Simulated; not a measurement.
Species: Co, charge 0, quartet.

Quantity: first ionisation energy (Co+ (triplet) against Co (quartet)), in eV. Open shells are spin-unrestricted; no spin-orbit coupling. The -DK rows use spin-free X2C, correlate 3s3p of the metal (1s2s2p frozen) and give its partners the cc-pVXZ-DK valence sets. CBS(X,Y): correlation extrapolated as X^-3, Hartree-Fock from the larger set. A bracket is a step between two methods taken in the basis named. The functionals are non-relativistic, so their misses hold any scalar relativity. Open-shell metal atoms are single determinants, not pure terms.

Measured: 7.88 eV (NIST values in pymatgen's periodic table), between the lowest fine-structure levels.

| level | program | first ionisation energy (eV) | error against that value |
|---|---|---|---|
| HF/cc-pwCVQZ-DK | unnamed code | 8.30 | 0.42 |
| PBE0/def2-TZVPD | unnamed code | 7.49 | -0.39 |
| MP2/cc-pwCVTZ-DK | unnamed code | 7.00 | -0.88 |
| CCSD(T)/CBS(cc-pwCVTZ-DK,cc-pwCVQZ-DK) | unnamed code | 7.89 | 0.01 |
| CCSDT(Q)/cc-pwCVTZ-DK | unnamed code | 7.97 | 0.09 |
| CCSD(T)/CBS(cc-pwCVTZ-DK,cc-pwCVQZ-DK) + [CCSDT(Q) - CCSD(T)]/cc-pwCVTZ-DK | unnamed code | 7.90 | 0.02 |

The program is a code for electronic structure.
